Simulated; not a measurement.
Molecular dynamics of CH6BCl

input.yaml

```yaml
crystal:
  periodic: [false, false, false]
  atoms:
    - { symbol: B, position_ang: [-0.057337, -0.099411, 0.112561] }
    - { symbol: H, position_ang: [-0.201381, 0.104688, 1.368975] }
    - { symbol: H, position_ang: [1.033965, 0.279814, -0.252892] }
    - { symbol: C, position_ang: [-1.381956, -0.012703, -0.727294] }
    - { symbol: H, position_ang: [-2.249095, -0.530861, -0.273039] }
    - { symbol: H, position_ang: [-1.651385, 1.064031, -0.820056] }
    - { symbol: H, position_ang: [-1.241999, -0.392667, -1.759547] }
    - { symbol: Cl, position_ang: [0.363046, -2.267662, 0.559802] }
    - { symbol: H, position_ang: [0.040442, -1.068931, 1.320492] }
basis:
  gaussian: { orbitals: def2-SVP }
hamiltonian:
  xc: pbe
md:
  timestep: 0.5
  n_steps: 200
  ensemble: nve
  temperature: 300.0
  initial_velocities: maxwell_boltzmann
  seed: 5105
```

Launched with:

```bash
$ dft run input.yaml --threads 1 --pin off --max-ram 2048MiB --backend cpu --events-out ev --progress --plain --runs-dir out
```

It starts at the highest image of a converged band, a first-order saddle point between two minima.

Output, in part (one step line in 4, the closing report, with atoms numbered from 0):

```
md step     0: t =     0.00 fs  T =   300.0 K  F+E_penalty+E_count = -14319.67209531 eV  E_kin = 0.271446 eV  conserved = -14319.40064931 eV  (26 SCF iters)
md step     4: t =     2.00 fs  T =   198.3 K  F+E_penalty+E_count = -14319.57849448 eV  E_kin = 0.179388 eV  conserved = -14319.39910678 eV  (29 SCF iters)
md step     8: t =     4.00 fs  T =   161.6 K  F+E_penalty+E_count = -14319.54566321 eV  E_kin = 0.146197 eV  conserved = -14319.39946617 eV  (29 SCF iters)
md step    12: t =     6.00 fs  T =   168.3 K  F+E_penalty+E_count = -14319.55198285 eV  E_kin = 0.152274 eV  conserved = -14319.39970905 eV  (29 SCF iters)
md step    16: t =     8.00 fs  T =   142.5 K  F+E_penalty+E_count = -14319.52818474 eV  E_kin = 0.128981 eV  conserved = -14319.39920371 eV  (27 SCF iters)
md step    20: t =    10.00 fs  T =   191.8 K  F+E_penalty+E_count = -14319.57309368 eV  E_kin = 0.173536 eV  conserved = -14319.39955725 eV  (28 SCF iters)
md step    24: t =    12.00 fs  T =   236.4 K  F+E_penalty+E_count = -14319.61384161 eV  E_kin = 0.213936 eV  conserved = -14319.39990556 eV  (29 SCF iters)
md step    28: t =    14.00 fs  T =   239.4 K  F+E_penalty+E_count = -14319.61582718 eV  E_kin = 0.216655 eV  conserved = -14319.39917190 eV  (28 SCF iters)
md step    32: t =    16.00 fs  T =   306.5 K  F+E_penalty+E_count = -14319.67725805 eV  E_kin = 0.277356 eV  conserved = -14319.39990232 eV  (29 SCF iters)
md step    36: t =    18.00 fs  T =   335.6 K  F+E_penalty+E_count = -14319.70272542 eV  E_kin = 0.303669 eV  conserved = -14319.39905644 eV  (28 SCF iters)
md step    40: t =    20.00 fs  T =   449.9 K  F+E_penalty+E_count = -14319.80719351 eV  E_kin = 0.407100 eV  conserved = -14319.40009310 eV  (29 SCF iters)
md step    44: t =    22.00 fs  T =   497.2 K  F+E_penalty+E_count = -14319.84920105 eV  E_kin = 0.449875 eV  conserved = -14319.39932583 eV  (29 SCF iters)
md step    48: t =    24.00 fs  T =   617.1 K  F+E_penalty+E_count = -14319.95888807 eV  E_kin = 0.558329 eV  conserved = -14319.40055930 eV  (29 SCF iters)
md step    52: t =    26.00 fs  T =   681.6 K  F+E_penalty+E_count = -14320.01644411 eV  E_kin = 0.616733 eV  conserved = -14319.39971087 eV  (29 SCF iters)
md step    56: t =    28.00 fs  T =   756.4 K  F+E_penalty+E_count = -14320.08382193 eV  E_kin = 0.684372 eV  conserved = -14319.39945032 eV  (28 SCF iters)
md step    60: t =    30.00 fs  T =   843.8 K  F+E_penalty+E_count = -14320.16473605 eV  E_kin = 0.763528 eV  conserved = -14319.40120831 eV  (29 SCF iters)
md step    64: t =    32.00 fs  T =   890.4 K  F+E_penalty+E_count = -14320.20531289 eV  E_kin = 0.805622 eV  conserved = -14319.39969119 eV  (29 SCF iters)
md step    68: t =    34.00 fs  T =   949.8 K  F+E_penalty+E_count = -14320.26034050 eV  E_kin = 0.859432 eV  conserved = -14319.40090850 eV  (27 SCF iters)
md step    72: t =    36.00 fs  T =   836.7 K  F+E_penalty+E_count = -14320.15562931 eV  E_kin = 0.757069 eV  conserved = -14319.39856039 eV  (28 SCF iters)
md step    76: t =    38.00 fs  T =   918.1 K  F+E_penalty+E_count = -14320.23339085 eV  E_kin = 0.830716 eV  conserved = -14319.40267444 eV  (28 SCF iters)
md step    80: t =    40.00 fs  T =   770.8 K  F+E_penalty+E_count = -14320.09688613 eV  E_kin = 0.697438 eV  conserved = -14319.39944830 eV  (28 SCF iters)
md step    84: t =    42.00 fs  T =   745.0 K  F+E_penalty+E_count = -14320.07386744 eV  E_kin = 0.674095 eV  conserved = -14319.39977281 eV  (28 SCF iters)
md step    88: t =    44.00 fs  T =   767.7 K  F+E_penalty+E_count = -14320.09400757 eV  E_kin = 0.694600 eV  conserved = -14319.39940803 eV  (28 SCF iters)
md step    92: t =    46.00 fs  T =   873.5 K  F+E_penalty+E_count = -14320.19181382 eV  E_kin = 0.790316 eV  conserved = -14319.40149768 eV  (27 SCF iters)
md step    96: t =    48.00 fs  T =   955.6 K  F+E_penalty+E_count = -14320.26512774 eV  E_kin = 0.864663 eV  conserved = -14319.40046457 eV  (26 SCF iters)
md step   100: t =    50.00 fs  T =  1060.2 K  F+E_penalty+E_count = -14320.35949624 eV  E_kin = 0.959251 eV  conserved = -14319.40024486 eV  (28 SCF iters)
md step   104: t =    52.00 fs  T =  1072.1 K  F+E_penalty+E_count = -14320.36928252 eV  E_kin = 0.970013 eV  conserved = -14319.39926935 eV  (28 SCF iters)
md step   108: t =    54.00 fs  T =  1157.9 K  F+E_penalty+E_count = -14320.44923334 eV  E_kin = 1.047650 eV  conserved = -14319.40158320 eV  (28 SCF iters)
md step   112: t =    56.00 fs  T =  1122.9 K  F+E_penalty+E_count = -14320.41737906 eV  E_kin = 1.015984 eV  conserved = -14319.40139495 eV  (28 SCF iters)
md step   116: t =    58.00 fs  T =   994.6 K  F+E_penalty+E_count = -14320.29912375 eV  E_kin = 0.899944 eV  conserved = -14319.39917951 eV  (28 SCF iters)
md step   120: t =    60.00 fs  T =   956.9 K  F+E_penalty+E_count = -14320.26596581 eV  E_kin = 0.865839 eV  conserved = -14319.40012721 eV  (28 SCF iters)
md step   124: t =    62.00 fs  T =   866.8 K  F+E_penalty+E_count = -14320.18480867 eV  E_kin = 0.784314 eV  conserved = -14319.40049486 eV  (28 SCF iters)
md step   128: t =    64.00 fs  T =   813.5 K  F+E_penalty+E_count = -14320.13725824 eV  E_kin = 0.736081 eV  conserved = -14319.40117765 eV  (28 SCF iters)
md step   132: t =    66.00 fs  T =   769.9 K  F+E_penalty+E_count = -14320.09600558 eV  E_kin = 0.696619 eV  conserved = -14319.39938683 eV  (28 SCF iters)
md step   136: t =    68.00 fs  T =   797.3 K  F+E_penalty+E_count = -14320.12119454 eV  E_kin = 0.721447 eV  conserved = -14319.39974738 eV  (28 SCF iters)
md step   140: t =    70.00 fs  T =   860.8 K  F+E_penalty+E_count = -14320.17876940 eV  E_kin = 0.778832 eV  conserved = -14319.39993783 eV  (28 SCF iters)
md step   144: t =    72.00 fs  T =   997.9 K  F+E_penalty+E_count = -14320.30526534 eV  E_kin = 0.902932 eV  conserved = -14319.40233305 eV  (28 SCF iters)
md step   148: t =    74.00 fs  T =   941.0 K  F+E_penalty+E_count = -14320.25031454 eV  E_kin = 0.851481 eV  conserved = -14319.39883397 eV  (28 SCF iters)
md step   152: t =    76.00 fs  T =  1041.8 K  F+E_penalty+E_count = -14320.34300936 eV  E_kin = 0.942636 eV  conserved = -14319.40037332 eV  (28 SCF iters)
md step   156: t =    78.00 fs  T =  1056.7 K  F+E_penalty+E_count = -14320.35569810 eV  E_kin = 0.956093 eV  conserved = -14319.39960501 eV  (28 SCF iters)
md step   160: t =    80.00 fs  T =  1116.7 K  F+E_penalty+E_count = -14320.41234729 eV  E_kin = 1.010391 eV  conserved = -14319.40195581 eV  (27 SCF iters)
md step   164: t =    82.00 fs  T =  1054.1 K  F+E_penalty+E_count = -14320.35294370 eV  E_kin = 0.953735 eV  conserved = -14319.39920824 eV  (27 SCF iters)
md step   168: t =    84.00 fs  T =  1090.5 K  F+E_penalty+E_count = -14320.38759255 eV  E_kin = 0.986706 eV  conserved = -14319.40088696 eV  (28 SCF iters)
md step   172: t =    86.00 fs  T =   955.7 K  F+E_penalty+E_count = -14320.26338860 eV  E_kin = 0.864716 eV  conserved = -14319.39867279 eV  (25 SCF iters)
md step   176: t =    88.00 fs  T =   949.9 K  F+E_penalty+E_count = -14320.26168827 eV  E_kin = 0.859456 eV  conserved = -14319.40223204 eV  (28 SCF iters)
md step   180: t =    90.00 fs  T =   779.7 K  F+E_penalty+E_count = -14320.10401963 eV  E_kin = 0.705485 eV  conserved = -14319.39853432 eV  (27 SCF iters)
md step   184: t =    92.00 fs  T =   864.3 K  F+E_penalty+E_count = -14320.18293830 eV  E_kin = 0.782077 eV  conserved = -14319.40086156 eV  (27 SCF iters)
md step   188: t =    94.00 fs  T =   862.6 K  F+E_penalty+E_count = -14320.17867299 eV  E_kin = 0.780523 eV  conserved = -14319.39815023 eV  (28 SCF iters)
md step   192: t =    96.00 fs  T =  1030.0 K  F+E_penalty+E_count = -14320.33422905 eV  E_kin = 0.931923 eV  conserved = -14319.40230621 eV  (27 SCF iters)
md step   196: t =    98.00 fs  T =   984.6 K  F+E_penalty+E_count = -14320.28951998 eV  E_kin = 0.890859 eV  conserved = -14319.39866086 eV  (27 SCF iters)
md step   200: t =   100.00 fs  T =  1134.1 K  F+E_penalty+E_count = -14320.42784219 eV  E_kin = 1.026157 eV  conserved = -14319.40168480 eV  (25 SCF iters)
Total energy: -14320.42788315 eV, -526.2660179710 hartree
Atom 0 at     0.137374    -0.652519    -0.329378 Å, force     0.036640    -1.174266    -0.067063 eV/Å
Atom 1 at    -1.981310     2.421526     5.258367 Å, force    -0.025934     0.728599    -0.399071 eV/Å
Atom 2 at     1.134143    -0.115115    -0.779859 Å, force    -0.063577     0.057653     0.174724 eV/Å
Atom 3 at    -1.282181    -0.126900    -0.597481 Å, force    -0.972371     1.124849    -0.113604 eV/Å
Atom 4 at    -2.236510    -0.460450    -0.061329 Å, force     1.219160     0.092710    -0.337012 eV/Å
Atom 5 at    -1.152113     0.991056    -0.501438 Å, force    -0.483061    -0.327916    -0.073686 eV/Å
Atom 6 at    -1.454673    -0.264591    -1.704296 Å, force     0.077510     0.046614     0.324639 eV/Å
Atom 7 at     0.367320    -2.237597     0.437190 Å, force     0.185664     0.180361     0.092210 eV/Å
Atom 8 at    -2.006324     3.118695     4.877234 Å, force     0.025969    -0.728604     0.398864 eV/Å
Dipole moment:    -0.171854     0.195405    -0.104692 e Å
```

The run went to its last step. The conserved energy stayed within 0.39 meV per atom of its start (net change -0.12 meV per atom), so the integration is sound. The kinetic energy rose, since the run started high on the potential surface and went downhill. It ends in pieces (CH4BCl + H2), so much of that is their flight and rotation, not heat. A run of 0.1 ps of so small a system gives no equilibrium averages. The orbitals stay closed-shell, which can raise the energy where a bond breaks towards radicals; this wasn't checked here.

Between its relaxed ends the band would form B1–Cl8, H2–H9 and break B1–H2, Cl8–H9. These pairs go: B1–Cl8 2.25 → 1.78 Å, H2–H9 1.20 → 0.80 Å, B1–H2 1.28 → 6.72 Å, Cl8–H9 1.46 → 7.35 Å. In the last frame they stand as after the step (other bonds may differ from the relaxed reactants and products). It ends as CH4BCl + H2. Pairs count as bonded within 1.25 times the sum of covalent radii (0.12 Å more for H–H).

Last frame:

```xyz
9
Properties=species:S:1:pos:R:3
B 0.137 -0.652 -0.329
H -1.981 2.421 5.258
H 1.134 -0.115 -0.780
C -1.282 -0.127 -0.598
H -2.236 -0.460 -0.061
H -1.152 0.991 -0.501
H -1.455 -0.265 -1.704
Cl 0.367 -2.238 0.437
H -2.006 3.119 4.877
```

Run time: 4.8 min on 1 thread of Arm Neoverse V2 (shared host), peak memory 0.14 GiB.
